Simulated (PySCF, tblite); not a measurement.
**phosphorus trifluoride and hydrogen cyanide**

A gas-phase complex of phosphorus trifluoride and hydrogen cyanide; neutral, singlet. The structure comes from a short search (6 tight-binding starts) and was optimised by PBE0-D3(BJ)/def2-SVPD; another way of binding may lie lower.

This structure isn't a minimum: the optimisation stopped short of the minimum along a soft mode, which is imaginary here (19i cm⁻¹ by PBE0-D3(BJ)/def2-SVPD), and forces of up to 0.009 eV/Å are left. All values below rest on it.

Parts: 1 = phosphorus trifluoride (FP(F)F), atoms 1–4; 2 = hydrogen cyanide (C#N), atoms 5–7.

Coordinates in Å:
```
F1     -0.844   -1.118   -0.301
P2     -0.374    0.048    0.695
F3      1.063   -0.597    1.071
F4      0.178    1.059   -0.423
C5      3.972   -0.520   -0.481
N6      4.999   -0.447   -1.000
H7      3.014   -0.589    0.011
```

| contact | kind (by geometry) | distance (Å) | angle (°) |
| --- | --- | --- | --- |
| H7···F3 | C–H hydrogen bond | 2.220 | 176 |

Interaction energies are complex less parts, with the parts frozen as they stand in it; counterpoise-corrected, in kcal/mol (PySCF).

Problem. Give the interaction energy at each level run.

Solution. 
| level | interaction | superposition error removed |
| --- | --- | --- |
| wB97M-D3(BJ)/def2-TZVPD | -1.75 | -0.07 |
| PBE0-D3(BJ)/def2-TZVPD | -1.85 | -0.08 |
| RI-MP2/def2-TZVPD | -1.47 | -0.42 |

Problem. What holds them together? Decompose the wB97M-D3(BJ)/def2-TZVPD energy: frozen parts, their antisymmetrised product, then relaxation.

Solution. electrostatic -1.9, Pauli repulsion +1.6, orbital relaxation -0.9, dispersion correction -0.6 kcal/mol, which sum to the value before the counterpoise correction; the Pauli term holds the exchange-correlation of the frozen density too. Of the attraction, 56 % is electrostatic, 26 % is orbital relaxation, 18 % is dispersion correction.

The parts were also relaxed and run alone, at the levels used for the complex: vibrations by PBE0-D3(BJ)/def2-SVPD; shieldings by PBE0/pcSseg-2; core levels by delta-SCF with SCAN, pcX-2 on the ionised atom and pcseg-1 elsewhere, spin-free X2C.

Values alone: C5–H7 bond (Å): 1.078; stretch carried by H7 (cm⁻¹, harmonic): 3463; its infrared intensity (km/mol): 75; shielding of H7 (ppm): 28.66; shielding of F3 (ppm): 193.8; shielding of C5 (ppm): 70.0; F3 1s core level (eV): 693.79; C5 1s core level (eV): 293.45; N6 1s core level (eV): 406.66.

Problem. How do these values change when the complex forms?

Solution. 
```csv
property,alone,in the complex,change
C5–H7 bond (Å),1.078,1.079,+0.001
"stretch carried by H7 (cm⁻¹, harmonic)",3463,3440,-22
its infrared intensity (km/mol),75,189,
shielding of H7 (ppm),28.66,28.05,-0.61
shielding of F3 (ppm),193.8,197.8,+3.9
shielding of C5 (ppm),70.0,68.1,-1.8
F3 1s core level (eV),693.79,694.28,+0.48
C5 1s core level (eV),293.45,293.08,-0.38
N6 1s core level (eV),406.66,406.32,-0.35
```

The core-hole states of C5, N6 are spin-contaminated (⟨S²⟩ 0.84, 0.83 against 0.75 for a pure doublet), so those values and differences from them are less sure.
